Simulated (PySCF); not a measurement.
Isomers of C8H11N, mass 121.089 u with the commonest isotopes. Theory: PBE0/pcSseg-1 in PySCF (dipole) on a GFN2-xTB geometry, gas phase. One conformer each, none proved a minimum here; rigid rotors.

Problem. Order these by rotational constant A, smallest first.
A. N,N-dimethylaniline, `CN(C)c1ccccc1`
B. `C#C[C@@H]1C[C@@H]2CC[C@H]1N2`
C. `c1ccc(C)c(c1C)N`
D. `[CH3:1][CH2:2][NH:3][c:4]1[cH:5][cH:6][cH:7][cH:8][cH:9]1` with C1–C2–N3–C4 -175°, C2–N3–C4–C5 -19°
E. `[CH3:1][NH:2][CH2:3][c:4]1[cH:5][cH:6][cH:7][cH:8][cH:9]1` with C1–N2–C3–C4 176°, N2–C3–C4–C5 64°
F. `[CH3:1]/[CH:2]=[CH:3]\[CH:4]=[CH:5]\[C:6]#[C:7][CH2:8][NH2:9]` with C2–C3–C4–C5 180°, C7–C8–N9–H -59° and 59°
G. `N#C[C@@H]1CC[C@H]2C[C@@H]1C2`

Solution. C (2299 MHz), B (3079 MHz), G (3245 MHz), A (3550 MHz), E (4509 MHz), F (4623 MHz), D (4877 MHz).

Problem. Order these by out-of-plane moment Σ m c² = (Ia + Ib − Ic)/2, smallest first.
A. `CN(C)C1=CC=CC=C1` (N,N-dimethylaniline)
B. `C#C[C@@H]1C[C@@H]2CC[C@H]1N2`
C. `[CH2:1]=[N:2][C@@:3]12[CH:4]=[CH:5][C@@H:6]([CH2:7][CH2:8]1)[CH2:9]2` with C1–N2–C3–C4 32°
D. `N#C[C@@H]1CC[C@H]2C[C@@H]1C2`
E. `[CH3:1]/[CH:2]=[CH:3]\[CH:4]=[CH:5]\[C:6]#[C:7][CH2:8][NH2:9]` with C2–C3–C4–C5 180°, C7–C8–N9–H -59° and 59°
F. `c1(C)cccc(c1N)C`
G. `[CH3:1][CH:2]([CH3:3])[c:4]1[cH:5][cH:6][n:7][cH:8][cH:9]1` with C1–C2–C4–C5 -62°
H. `[CH3:1][NH:2][CH2:3][c:4]1[cH:5][cH:6][cH:7][cH:8][cH:9]1` with C1–N2–C3–C4 176°, N2–C3–C4–C5 64°

Solution. F (3.34 u·Å²), A (3.80 u·Å²), H (19.31 u·Å²), E (19.76 u·Å²), D (49.01 u·Å²), G (54.04 u·Å²), C (55.79 u·Å²), B (68.97 u·Å²).

Problem. Order these by rotational constant C, largest first.
A. `[CH3:1][CH2:2][NH:3][c:4]1[cH:5][cH:6][cH:7][cH:8][cH:9]1` with C1–C2–N3–C4 -175°, C2–N3–C4–C5 -19°
B. `N#C[C@@H]1CC[C@H]2C[C@@H]1C2`
C. `Cc1cccc(C)c1N`
D. `C#C[C@@H]1C[C@@H]2CC[C@H]1N2`
E. N,N-dimethylaniline (`CN(C)c1ccccc1`)
F. `[CH3:1][NH:2][CH2:3][c:4]1[cH:5][cH:6][cH:7][cH:8][cH:9]1` with C1–N2–C3–C4 176°, N2–C3–C4–C5 64°
G. `[CH3:1]/[CH:2]=[CH:3]\[CH:4]=[CH:5]\[C:6]#[C:7][CH2:8][NH2:9]` with C2–C3–C4–C5 180°, C7–C8–N9–H -59° and 59°

Solution. D (1361 MHz), B (1178 MHz), C (1013 MHz), E (931.0 MHz), F (795.5 MHz), A (764.7 MHz), G (445.1 MHz).

```csv
SMILES,point group,Ia (u·Å²),Ib (u·Å²),Ic (u·Å²),κ,μa (D),μb (D),μc (D)
C#C[C@@H]1C[C@@H]2CC[C@H]1N2,C1,164.15,345.08,371.29,-0.88,0.85,0.90,0.40
N#C[C@@H]1CC[C@H]2C[C@@H]1C2,C1,155.76,371.25,428.99,-0.82,4.17,0.51,1.02
CNCc1ccccc1,C1,112.08,561.88,635.34,-0.94,0.48,0.82,0.21
CN(C)c1ccccc1,Cs,142.35,408.08,542.83,-0.77,2.05,0.00,0.28
Cc1cccc(C)c1N,Cs,219.78,285.99,499.09,0.17,0.00,1.66,0.88
CC(C)c1ccncc1,Cs,144.43,460.22,496.56,-0.94,2.79,0.39,0.00
CCNc1ccccc1,C1,103.63,565.06,660.91,-0.94,1.96,0.31,0.54
C=N[C@@]12C=C[C@@H](CC1)C2,C1,153.30,328.30,370.01,-0.82,0.43,1.22,0.13
C/C=C\C=C\C#CCN,C1,109.31,1065.55,1135.33,-0.99,1.62,0.34,0.36
```

Run times: 9 timed runs behind this (PBE0/pcSseg-1 NMR shielding; inputs of 20 atoms) took 31 to 62 s of wall time each (median 39 s), on one thread of Arm Neoverse N1 or Arm Neoverse V1 (where recorded). Some hosts were shared, so the times are rough.
